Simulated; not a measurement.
Voigt–Reuss–Hill bulk modulus of α-phase Ga at several levels of theory

No measured bulk modulus is given here.

```tsv
level (code)	value (GPa)	cell (Å³/atom)
PBE	(withheld)	20.30
PBE-D3(BJ)	56.7	19.38
r²SCAN	56.7	19.59
```

**Question.** Fill in the missing entries.

**Answer.** 
- PBE, value (GPa): 48.4

PBE-D3(BJ): the dispersion coefficients are held fixed in the derivatives. Values are at the level's own equilibrium cell; r²SCAN at the measured cell. Cutoffs differ between the levels. The program's density-functional and Hartree–Fock values are scalar-relativistic unless marked +SOC, with PAW data made under PBE.
